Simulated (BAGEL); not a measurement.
# FCI/STO-3G (density fitting with qzvpp-jkfit) run of BNH3 (SMILES B[NH])

Aim: the vertical doublet–quartet gap of BNH3 at FCI/STO-3G (density fitting with qzvpp-jkfit), from 2 runs. 

Program for the calculation: BAGEL 1.2.2.

17 further runs of the same task are left out: 17 set aside as unsound or not needed.

### Step 1. The molecule

The species is BNH3 (5 atoms), meant as a doublet with charge 0. SMILES: `B[NH]`. The coordinates come from a PBE0-D4/def2-TZVP relaxation.

Bond lengths: B1–N2 1.329 Å, B1–H3 1.210 Å, B1–H4 1.204 Å, N2–H5 0.999 Å. Angles: B1–N2–H5 163.9°, N2–B1–H3 118.8°, N2–B1–H4 121.2°, H3–B1–H4 119.9°.

### Step 2. The energy at FCI/STO-3G (density fitting with qzvpp-jkfit)

Input file fci.json:

```json
{ "bagel" : [

{
  "title" : "molecule",
  "basis" : "sto-3g",
  "df_basis" : "qzvpp-jkfit",
  "angstrom" : true,
  "geometry" : [
    { "atom" : "B", "xyz" : [   -0.310800,   -0.370100,   -0.091600 ] },
    { "atom" : "N", "xyz" : [    0.531200,    0.655200,   -0.019800 ] },
    { "atom" : "H", "xyz" : [   -0.414800,   -1.107400,    0.862500 ] },
    { "atom" : "H", "xyz" : [   -0.964100,   -0.573100,   -1.081900 ] },
    { "atom" : "H", "xyz" : [    1.208400,    1.321700,    0.289300 ] }
  ]
},
{ "title" : "hf", "charge" : 1 },
{ "title" : "fci", "nstate" : 1, "ncore" : 2, "nspin" : 1 }

]}
```

Run with:

```sh
BAGEL_NUM_THREADS=1 BAGEL fci.json > fci.out
```

Output:

```text
* using 1 threads per process

  ===============================================================
  ===============================================================

  *** Geometry ***

  { "atom" : "B", "xyz" : [     -0.587327,     -0.699388,     -0.173099 ] },
  { "atom" : "N", "xyz" : [      1.003823,      1.238149,     -0.037417 ] },
  { "atom" : "H", "xyz" : [     -0.783858,     -2.092683,      1.629889 ] },
  { "atom" : "H", "xyz" : [     -1.821885,     -1.083002,     -2.044495 ] },
  { "atom" : "H", "xyz" : [      2.283545,      2.497651,      0.546698 ] },

  Number of auxiliary basis functions:      206

  Since a DF basis is specified, we compute 2- and 3-index integrals:
    o Being stored without compression. Storage requirement is 0.000 GB

  Number of basis functions:       13
  Number of electrons      :       15

    * METHOD: MOLECULE                             0.03

  *** RHF ***

  === Nuclear Repulsion ===
    27.1481358065

      * DIIS with orbital gradients will be used.

  === RHF iteration (sto-3g) ===
      0        -79.43142766          0.02279149           0.00
      1        -79.46643643          0.00916813           0.00
      2        -79.47117668          0.00451672           0.00
[... 10 lines of this table left out ...]
     13        -79.47308265          0.00000001           0.00
    * SCF iteration converged.

    * Permanent dipole moment:
           (   -0.345770,    -0.332966,    -0.170200) a.u.

    * METHOD: HF                                   0.04

  ---------------------------
        FCI calculation
  ---------------------------

  Performs exactly the same way as Knowles & Handy 1984 CPL

  o alpha-beta strings
      length:           924
  o size of the space
      determinant space:  213444
      spin-adapted space: 104544

  o single displacement lists (alpha)
      length:         16632
  o single displacement lists (beta)
      length:         16170

     guess   0:   closed 11111......          open .....1.....

  === FCI iteration ===

      0  0       -79.73984102     1.10e-03      0.26
      1  0       -79.88547510     5.48e-04      0.26
      2  0       -79.91547339     2.23e-04      0.26
[... 16 lines of this table left out ...]
     19  0 *     -79.92024100     9.62e-11      0.23

     * ci vector, state   0, <S^2> = 0.7500
       22222a.....    -0.9101705310
       222a2ab....    -0.2154251681
       222b2aa....     0.1490598195
       2222a2.....    -0.1151055121
       222.2a2....    -0.0802997689
       222a2ba....    -0.0663653487
       2222ba...a.    -0.0634295600
       a2222a.b...    -0.0623079112
       2a222a....b    -0.0577053825
       2a222a.b...    -0.0526526806
       22.22a..2..    -0.0523730205

    * METHOD: FCI                                  5.21

  ===============================================================
```

Run time: 5.4 s. Hardware: 1 thread of Arm Neoverse V1, shared host; peak memory 0.32 GiB.

### Step 3. The quartet, same level

Input file input.json:

```json
{ "bagel": [

{
  "title": "molecule",
  "basis": "sto-3g",
  "df_basis": "qzvpp-jkfit",
  "angstrom": true,
  "geometry": [
    { "atom": "B", "xyz": [   -0.310800,   -0.370100,   -0.091600 ] },
    { "atom": "N", "xyz": [    0.531200,    0.655200,   -0.019800 ] },
    { "atom": "H", "xyz": [   -0.414800,   -1.107400,    0.862500 ] },
    { "atom": "H", "xyz": [   -0.964100,   -0.573100,   -1.081900 ] },
    { "atom": "H", "xyz": [    1.208400,    1.321700,    0.289300 ] }
  ]
},
{ "title": "hf", "charge": 1 },
{ "title": "fci", "nstate": 1, "ncore": 2, "nspin": 3 }

]}
```

Run with:

```sh
BAGEL_NUM_THREADS=1 BAGEL input.json > input.out
```

Output:

```text
* using 1 threads per process

  ===============================================================
  ===============================================================

  *** Geometry ***

  { "atom" : "B", "xyz" : [     -0.587327,     -0.699388,     -0.173099 ] },
  { "atom" : "N", "xyz" : [      1.003823,      1.238149,     -0.037417 ] },
  { "atom" : "H", "xyz" : [     -0.783858,     -2.092683,      1.629889 ] },
  { "atom" : "H", "xyz" : [     -1.821885,     -1.083002,     -2.044495 ] },
  { "atom" : "H", "xyz" : [      2.283545,      2.497651,      0.546698 ] },

  Number of auxiliary basis functions:      206

  Since a DF basis is specified, we compute 2- and 3-index integrals:
    o Being stored without compression. Storage requirement is 0.000 GB

  Number of basis functions:       13
  Number of electrons      :       15

    * METHOD: MOLECULE                             0.03

  *** RHF ***

  === Nuclear Repulsion ===
    27.1481358065

      * DIIS with orbital gradients will be used.

  === RHF iteration (sto-3g) ===
      0        -79.43142766          0.02279149           0.00
      1        -79.46643643          0.00916813           0.00
      2        -79.47117668          0.00451672           0.00
[... 10 lines of this table left out ...]
     13        -79.47308265          0.00000001           0.00
    * SCF iteration converged.

    * Permanent dipole moment:
           (   -0.345770,    -0.332966,    -0.170200) a.u.

    * METHOD: HF                                   0.04

  ---------------------------
        FCI calculation
  ---------------------------

  Performs exactly the same way as Knowles & Handy 1984 CPL

  o alpha-beta strings
      length:           660
  o size of the space
      determinant space:  108900
      spin-adapted space: 81675

  o single displacement lists (alpha)
      length:         11550
  o single displacement lists (beta)
      length:         10560

     guess   0:   closed 111.1......          open ...1.11....

  === FCI iteration ===

      0  0       -79.53716770     1.34e-03      0.13
      1  0       -79.64778971     5.50e-04      0.12
      2  0       -79.66143849     1.92e-04      0.12
[... 15 lines of this table left out ...]
     18  0 *     -79.66302896     9.89e-11      0.12

     * ci vector, state   0, <S^2> = 3.7500
       222a2aa....     0.9523617712
       222abaa..a.    -0.0817009531
       2a2a2aab...    -0.0812032187
       22aa2aa.b..     0.0652724530
       222a2.a..a.    -0.0592229611
       222aaaa..b.    -0.0572351324
       22aa2ab.a..     0.0557660048
       22.a2aa.2..     0.0531590261
       222aaba..a.    -0.0501512382

    * METHOD: FCI                                  2.40

  ===============================================================
```

Run time: 2.6 s. Hardware: 1 thread of Arm Neoverse V1, shared host; peak memory 0.18 GiB.

### Step 4. What came out

Level: FCI/STO-3G (density fitting with qzvpp-jkfit), 2 core orbitals frozen.

| quantity | value |
| --- | --- |
| doublet: total energy | -79.92024 Eh |
| quartet: total energy | -79.66303 Eh |
| vertical energy of the quartet above the doublet | 6.999 eV |

**Reading.** At this shape the quartet lies 7.00 eV (161 kcal/mol) above the doublet. In a minimal basis such a difference can be off by several eV, whatever the method.
